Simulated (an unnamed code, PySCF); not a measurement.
Species: C2Cl2F3, charge 0, multiplicity 2. It need not be the lowest isomer of its formula. SMILES: FC(F)(F)[C](Cl)Cl
Geometry from a B3LYP-D3(BJ)/def2-TZVP (unnamed code) optimisation:
```xyz
7

F     -1.4458     1.0338    -0.9136
C     -1.0041    -0.0161    -0.2079
F     -1.4338    -1.1364    -0.8041
F     -1.5925     0.0420     1.0084
C      0.4955    -0.0028    -0.1099
Cl     1.2817    -1.4445     0.3177
Cl     1.2654     1.4833     0.1700
```
Charge 0, spin multiplicity 2.


Wanted: enthalpy of formation at 298 K (from the atomisation energy, B3LYP-D3(BJ)/def2-TZVP harmonic zero-point and thermal terms from PySCF, and the atoms' enthalpies of formation in the G2/97 table; no spin-orbit terms, and no core term in the frozen-core levels), in eV. Cores are frozen in the correlated levels unless marked. Open shells are spin-unrestricted. No spin-orbit coupling. No relativistic terms. The coupled-cluster limit lacks core correlation, which all-electron functionals hold. Basis-set limits of correlation are two-point, X^-3; Hartree-Fock from the larger set. [CCSD(T)-MP2]/basis is that difference in the basis named.

```json
[
 {"level": "r2SCAN/def2-TZVPD", "program": "unnamed code", "enthalpy of formation at 298 K (eV)": "-6.59", "minus last row": "-0.64"},
 {"level": "r2SCANh-D4/def2-TZVPD", "program": "unnamed code + dftd4", "enthalpy of formation at 298 K (eV)": "-6.20", "minus last row": "-0.25"},
 {"level": "r2SCAN0/def2-TZVPD", "program": "unnamed code", "enthalpy of formation at 298 K (eV)": "-5.50", "minus last row": "0.45"},
 {"level": "HSE06-D4/def2-TZVPD", "program": "unnamed code + dftd4", "enthalpy of formation at 298 K (eV)": "-6.65", "minus last row": "-0.70"},
 {"level": "RI-MP2/cc-pV(T+d)Z", "program": "unnamed code", "enthalpy of formation at 298 K (eV)": "-6.55", "minus last row": "-0.60"},
 {"level": "SCS-MP2/6-31G*", "program": "unnamed code", "enthalpy of formation at 298 K (eV)": "-4.45", "minus last row": "1.50"},
 {"level": "RI-MP2/CBS(cc-pV(T+d)Z,cc-pV(Q+d)Z)+[CCSD(T)-MP2]/cc-pV(T+d)Z", "program": "unnamed code", "enthalpy of formation at 298 K (eV)": "-5.95", "minus last row": "0.00"}
]
```
